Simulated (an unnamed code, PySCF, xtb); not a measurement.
Pair of molecules: HF (SMILES F) (first 2 atoms) with CH4 (SMILES C); geometry from B3LYP-D3(BJ)/def2-TZVP, rigid monomers moved along the line of their centres of mass till H2···C3 is 2.64 Å.
(charge 0, multiplicity 1):
```xyz
7

F     -0.3093    -0.0240    -0.3173
H     -0.2490    -0.0113     0.6076
C     -0.0125    -0.0331     3.2338
H     -0.2158     0.9832     2.8940
H      0.0649    -0.0265     4.3195
H     -0.8274    -0.6989     2.9469
H      0.9304    -0.3894     2.8179
```

Counterpoise-corrected where a basis set is named; no monomer relaxation. Rows marked so take none.

Frozen-core correlation. CBS(a, b) extrapolates the correlation energy as X⁻³ and adds the Hartree–Fock energy of set b. Rows in 6-31G* carry no dispersion term and start afresh at each structure (6-31G* with six Cartesian d functions).

The values were computed with the unnamed code (Gaussian basis) for Hartree–Fock, density functionals and correlated methods; PySCF for 6-31G* rows, the dispersion terms; xtb for the GFN methods. Values without a source in brackets are computed.

```json
[
 {"level": "GFN1-xTB", "interaction energy (kcal/mol)": "-0.70"},
 {"level": "HF/aug-cc-pVDZ", "interaction energy (kcal/mol)": "-0.51"},
 {"level": "r2SCAN/def2-TZVPPD", "interaction energy (kcal/mol)": "-1.50"},
 {"level": "r2SCAN-D3(BJ)/def2-TZVPPD", "interaction energy (kcal/mol)": "-1.63"},
 {"level": "r2SCAN-D4/def2-TZVPPD", "interaction energy (kcal/mol)": "-1.60"},
 {"level": "B3LYP/6-31G* (no counterpoise)", "interaction energy (kcal/mol)": "-1.19"},
 {"level": "PBE0-D3(BJ)/def2-TZVPPD", "interaction energy (kcal/mol)": "-1.58"},
 {"level": "MP2/CBS(aug-cc-pVDZ, aug-cc-pVTZ)", "interaction energy (kcal/mol)": "___"},
 {"level": "CCSD/aug-cc-pVTZ", "interaction energy (kcal/mol)": "-1.21"}
]
```

**Question.** Fill in the missing entries.

**Answer.** 
- MP2/CBS(aug-cc-pVDZ, aug-cc-pVTZ), interaction energy (kcal/mol): -1.36

The unnamed code is a program for electronic structure.
